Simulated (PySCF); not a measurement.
Where the electron goes

Species: C4H8S.
Numbering: `[CH3:1][S:2][CH:3]1[CH2:4][CH2:5]1` (hydrogens: H6, H7, H8 on C1; H9 on C3; H10, H11 on C4; H12, H13 on C5)

Structure used (PBE0-D3(BJ)/def2-SVP), in Å, numbered top down from 1:
```xyz
13
C4H8S angstrom
C      2.1910   -0.3100   -0.1684
S      0.7511   -1.1984    0.4625
C     -0.4504    0.1157    0.4526
C     -1.8678   -0.2508    0.1262
C     -1.0675    0.5612   -0.8439
H      1.9952    0.1054   -1.1684
H      2.4956    0.4985    0.5130
H      3.0123   -1.0369   -0.2395
H     -0.3015    0.8793    1.2248
H     -2.6596    0.2411    0.6970
H     -2.0728   -1.2941   -0.1284
H     -1.3030    1.6231   -0.9577
H     -0.7226    0.0659   -1.7557
```

Method used: TDDFT CAM-B3LYP/def2-SVPD, vertical, gas phase, core orbitals frozen in the response (PySCF).

Kohn–Sham orbitals with the atoms that hold most of them (Löwdin shares over 4%, at most four atoms; ? is withheld):

| orbital | ε (eV) | atoms |
| --- | --- | --- |
| LUMO+2 | 1.79 | S2 71%, H11 5%, H8 5%, C4 4% |
| LUMO+1 | 1.60 | S2 30%, C4 13%, H9 11%, H10 11% |
| LUMO | ? | ? |
| HOMO | -7.66 | S2 66%, C1 10%, C3 9%, C5 5% |
| HOMO-1 | -9.66 | ? |
| HOMO-2 | -10.21 | C4 30%, C5 22%, C3 17%, S2 14% |
| HOMO-3 | -10.88 | C3 24%, S2 20%, C5 18%, C4 10% |

Task: Give the leading atoms of the LUMO.

Result: S2 (bonded to 2 C) 46%; C1 (bonded to S and 3 H) 13%; H6 (bonded to C) 7%; H7 (bonded to C) 7%. By element: sulfur 46%, hydrogen 14% or more, carbon 13% or more.

Task: Give the leading atoms of the HOMO-1.

Result: S2 (bonded to 2 C) 32%; C3 (bonded to 2 C, S and H) 24%; C4 (bonded to 2 C and 2 H) 12%; C5 (bonded to 2 C and 2 H) 11%. By element: carbon 48% or more, sulfur 32%.

Task: What is the LUMO energy, and the HOMO–LUMO gap?

Result: ε(LUMO) = 1.27 eV; the gap is 8.93 eV (0.3282 hartree).

Task: The HOMO–LUMO gap is 8.93 eV. Where does the response calculation put the lowest singlet, and from which orbitals?

Result: S1 is at 5.53 eV (f = 0.0007), 3.40 eV below the gap, made of HOMO→LUMO (62%), HOMO→LUMO+1 (14%). 

Next come S2 at 6.28 eV (f 0.031), HOMO→LUMO+1 (47%), HOMO→LUMO (22%), HOMO→LUMO+4 (13%); S3 at 6.52 eV (f 0.016), HOMO→LUMO+2 (77%); S4 at 6.69 eV (f 0.029), HOMO→LUMO+3 (74%), HOMO→LUMO+4 (9%); S5 at 7.28 eV (f 0.0093), HOMO→LUMO+4 (48%), HOMO→LUMO+1 (24%), HOMO→LUMO+3 (15%).

Löwdin shares depend on the basis, the more so with diffuse functions.

The run took 44 s wall on an Arm Neoverse V1 with one thread, no GPU, on a shared host, and the process peaked at 0.91 GiB of memory.

One conformer stands for the species.
